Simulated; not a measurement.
# AlB (charge -1): test of scalar relativity from a Python script

The task is a test of scalar relativity, for AlB (charge -1).

All numbers are computed with the Python package of the program. The levels of theory stand in the script.

**1. The system**

Bond lengths: Al1–B2 2.110 Å.

The script reads alb.xyz:

```xyz
2

Al    0.00000    0.00000    0.00000
B     0.00000    0.00000    2.11000
```

**2. The script**

x2c_alb.py reads:

```python
# -*- coding: utf-8 -*-
from dataclasses import dataclass

import dft
import numpy as np


@dataclass(frozen=True)
class Settings:
    functional: str = 'pbe0'
    charge: int = -1


opts = Settings()


def main():
    molecule = dft.Crystal.molecule_from_extxyz('alb.xyz')

    calculation = (
        molecule.calculation()
        .functional(opts.functional)
        .charge(opts.charge)
        .spin('collinear', total=3)
        .forces()
    )
    sets = {'none': 'cc-pVTZ', 'scalar': 'cc-pVTZ-DK'}
    found = {kind: calculation.basis(gaussian=basis).pseudopotentials(relativity=kind).run().report for kind, basis in sets.items()}
    for kind, each in found.items():
        dipole = 4.803205 * np.linalg.norm(each['charge_distribution']['dipole_moment_e_ang'])
        print(f'{kind:7s} E = {each["free_energy_ev"]:.4f} eV  dipole {dipole:.3f} D  largest force component {np.abs(each["forces_ev_ang"]).max():.4f} eV/A')
    print(f'relativity lowers the total energy by {found["none"]["free_energy_ev"] - found["scalar"]["free_energy_ev"]:.3f} eV')


if __name__ == '__main__':
    main()
```

**3. The calls as engine input**

The engine receives this input (first run):

```yaml
crystal:
  periodic: [false, false, false]
  atoms:
    - { symbol: Al, position_ang: [0.0, 0.0, 0.0] }
    - { symbol: B, position_ang: [0.0, 0.0, 2.11] }
basis:
  gaussian:
    orbitals: cc-pVTZ
hamiltonian:
  xc: pbe0
  pseudopotentials:
    relativity: none
magnetization:
  spin_polarized: true
  initial_magnetization: 3.0
total_charge: -1.0
output:
  forces: true
```

**4. Running it**

On the command line:

```console
> python x2c_alb.py
```

Output:

```text
none    E = -7265.6172 eV  dipole 1.898 D  largest force component 0.3436 eV/A
scalar  E = -7277.7648 eV  dipole 1.919 D  largest force component 0.3428 eV/A
relativity lowers the total energy by 12.148 eV
```

Run time: 2.7 s. Hardware: 1 thread of Arm Neoverse V2, shared host; peak memory 0.18 GiB.

**5. What changed from run to run**

The engine's inputs for the other runs:

Run 2, against run 1:

```diff
@@ -8 +8 @@
-    orbitals: cc-pVTZ
+    orbitals: cc-pVTZ-DK
@@ -12 +12 @@
-    relativity: none
+    relativity: scalar
```

**6. What each run gave**

One row for each of the 2 runs:

```csv
run,basis,relativity,energy (eV),<S²>,SCF cycles,CPU time (s)
1,cc-pVTZ,none,-7265.6172,3.75,18,1.2
2,cc-pVTZ-DK,scalar,-7277.7648,3.75,19,1.1
```

**7. Outcome**

| quantity | value |
| --- | --- |
| relativistic lowering of the total energy | 12.148 eV |
| runs compared | 2 |

In words: Both runs converged, in 18 to 19 cycles. What to keep in mind:
- The geometry is a force-field or estimated start, not a minimum of this method. The basis set changes with the Hamiltonian (a set recontracted for scalar relativity), and most of the change in the total lies in the cores.
- The species is open-shell (spin multiplicity 4).
- An ion's dipole depends on the origin; the program takes it about the centre of nuclear charge.
- The spin state was assumed, and another may lie lower.
- Anions want diffuse functions, which this basis lacks. The dipole of an ion depends on the origin.
